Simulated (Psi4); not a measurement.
**NS (Mononitrogen monosulfide) at UB2PLYP/def2-QZVP (density fitting, density fitting for correlation, sweep point 5)**

What is the vertical ionisation energy of NS (Mononitrogen monosulfide) at UB2PLYP/def2-QZVP (density fitting, density fitting for correlation, sweep point 5)? 

The calculation is run with Psi4 1.11.

## Step 1: The system as given

The species is NS (2 atoms), meant as a doublet with charge 0. As SMILES, `[N]=S`. The coordinates come from a PBE0-D4/def2-TZVP relaxation.

Bond lengths: N1–S2 1.486 Å.

## Step 2: A single-point energy at UB2PLYP/def2-QZVP (density fitting, density fitting for correlation, sweep point 5)

File job.inp:

```
memory 1600 MB

molecule molecule1 {
  0 2
  N      0.000000     0.000000    -0.011220
  S      0.000000     0.000000     1.474400
  units angstrom
  symmetry c1
}

set {
  basis                def2-QZVP
  reference            uks
  puream               true
  scf_type             df
  dft_radial_points    99
  dft_spherical_points 590
  num_frozen_docc      6
  maxiter              100
}

e, wfn = energy("b2plyp", return_wfn=True)
print_variables()
```

Run with:

```console
$ psi4 -i job.inp -o job.out -n 1
```

job.out, shortened:

```text
[...]
  Running in c1 symmetry.
[...]
  Nuclear repulsion =   39.894352253631489
[...]
  Multiplicity = 2
[...]
  Nalpha       = 12
  Nbeta        = 11
[...]
    Number of basis functions: 127
[...]
   @DF-UKS iter   1:  -452.48866798821501   -3.02050e-01   4.55964e-03 ADIIS/DIIS
[...]
   @DF-UKS iter  12:  -452.63588928867625   -2.61690e-07   5.66409e-07 DIIS
[...]
   @S^2 Observed:                7.822696581E-01
[...]
    Orbital Energies [Eh]
    ---------------------
    Alpha Occupied:
       1A    -90.228108     2A    -14.928274     3A     -8.434229
       4A     -6.280213     5A     -6.278133     6A     -6.277785
       7A     -1.083072     8A     -0.701241     9A     -0.499892
      10A     -0.467297    11A     -0.445386    12A     -0.284415
    Alpha Virtual:
      13A     -0.080262    14A      0.069570    15A      0.181579
      16A      0.181671    17A      0.195503    18A      0.221526
      19A      0.281158    20A      0.281568    21A      0.287067
      22A      0.297421    23A      0.301702    24A      0.398274
      25A      0.411310    26A      0.542748    27A      0.697057
[...]
  @DF-UKS Final Energy:  -452.63588928867625
   => Energetics <=
    Nuclear Repulsion Energy =             39.8943522536314887
    One-Electron Energy =                -702.6879014575499696
    Two-Electron Energy =                 225.6671991422589372
    DFT Exchange-Correlation Energy =     -15.5095392270166919
    Empirical Dispersion Energy =           0.0000000000000000
    VV10 Nonlocal Energy =                  0.0000000000000000
    Total Energy =                       -452.6358892886762533
[...]
 Multipole Moments:
 ------------------------------------------------------------------------------------
     Multipole            Electronic (a.u.)      Nuclear  (a.u.)        Total (a.u.)
 ------------------------------------------------------------------------------------
 L = 1.  Multiply by 2.5417464519 to convert [e a0] to [Debye]
 Dipole X            :         -0.0000000            0.0000000           -0.0000000
 Dipole Y            :          0.0000000            0.0000000            0.0000000
 Dipole Z            :          0.7021800            0.0149414            0.7171215
 Magnitude           :                                                    0.7171215
[...]
```

Wall time 14 s (1 thread of Intel Xeon at 2.70GHz, shared host); peak memory 0.61 GiB.

## Step 3: The singlet cation, same level

File ns.in:

```
memory 1600 MB

molecule mol {
  1 1
  N      0.000000     0.000000    -0.011220
  S      0.000000     0.000000     1.474400
  symmetry c1
}

set basis def2-QZVP
set reference rks
set puream true
set scf_type df
set dft_radial_points 99
set dft_spherical_points 590
set num_frozen_docc 6

e_tot, wfn = energy('b2plyp', return_wfn=True)
```

Run with:

```console
$ psi4 -n 1 ns.in ns.out
```

ns.out, shortened:

```text
[...]
  Running in c1 symmetry.
[...]
  Nuclear repulsion =   39.894352253631489
[...]
  Multiplicity = 1
[...]
  Nalpha       = 11
  Nbeta        = 11
[...]
    Number of basis functions: 127
[...]
   @DF-RKS iter   1:  -452.18215273912023    4.46542e-03   3.80832e-03 DIIS/ADIIS
[...]
   @DF-RKS iter   8:  -452.29657421602542   -2.14839e-08   3.01152e-07 DIIS
[...]
    Orbital Energies [Eh]
    ---------------------
    Doubly Occupied:
       1A    -90.614299     2A    -15.309244     3A     -8.814307
       4A     -6.658495     5A     -6.658495     6A     -6.656565
       7A     -1.411049     8A     -1.013928     9A     -0.788123
      10A     -0.766854    11A     -0.766854
[...]
  @DF-RKS Final Energy:  -452.29657421602542
   => Energetics <=
    Nuclear Repulsion Energy =             39.8943522536314887
    One-Electron Energy =                -694.5048119370500217
    Two-Electron Energy =                 217.6396779199249352
    DFT Exchange-Correlation Energy =     -15.3257924525317755
    Empirical Dispersion Energy =           0.0000000000000000
    VV10 Nonlocal Energy =                  0.0000000000000000
    Total Energy =                       -452.2965742160254194
[...]
 Multipole Moments:
 ------------------------------------------------------------------------------------
     Multipole            Electronic (a.u.)      Nuclear  (a.u.)        Total (a.u.)
 ------------------------------------------------------------------------------------
 L = 1.  Multiply by 2.5417464519 to convert [e a0] to [Debye]
 Dipole X            :         -0.0000000            0.0000000           -0.0000000
 Dipole Y            :          0.0000000            0.0000000            0.0000000
 Dipole Z            :          0.7886366            0.0149414            0.8035780
 Magnitude           :                                                    0.8035780
[...]
```

Run time: 7.2 s. Hardware: 1 thread of Intel Xeon at 2.70GHz, shared host; peak memory 0.61 GiB.

## Step 4: Results

Level: UB2PLYP/def2-QZVP (density fitting, density fitting for correlation, sweep point 5), 6 core orbitals frozen.

| quantity | value |
| --- | --- |
| doublet NS: total energy | -452.76313 Eh |
| doublet NS: HOMO energy (SCF part's orbitals) (highest over α and β) | -7.74 eV |
| doublet NS: LUMO energy (SCF part's orbitals) (lowest over α and β) | -2.18 eV |
| doublet NS: ⟨S²⟩ | 0.782 |
| singlet cation: total energy | -452.43683 Eh |
| singlet cation: HOMO energy (SCF part's orbitals) | -20.87 eV |
| singlet cation: LUMO energy (SCF part's orbitals) | -10.64 eV |
| singlet cation: HOMO–LUMO gap (SCF part's orbitals) | 10.22 eV |
| vertical ionisation energy (to the singlet cation) | 8.879 eV |

**Reading.** The vertical ionisation energy comes to 8.88 eV (857 kJ/mol). Only the singlet of the ionised species was computed; a triplet could lie lower.
